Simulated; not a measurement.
# Smallest direct gap on the k points sampled of zinc-blende AgI (metastable phase) at several levels of theory

No measured gap is used here.

**Question.** Put these levels in order of the smallest direct gap on the k points sampled that they give for zinc-blende AgI (metastable phase), smallest first: HSE06+SOC, PBE+SOC, PBE0.

**Answer.** PBE+SOC (1.11 eV), HSE06+SOC (2.22 eV), PBE0 (3.14 eV)

Computed values are for a static lattice. Spin–orbit coupling is included only where a level's name says +SOC; with heavier elements it mostly lowers gaps and can invert bands.  Values are at the measured cell. Cutoffs and k meshes differ between the levels. The program's density-functional and Hartree–Fock values are scalar-relativistic unless marked +SOC, with PAW data made under PBE.
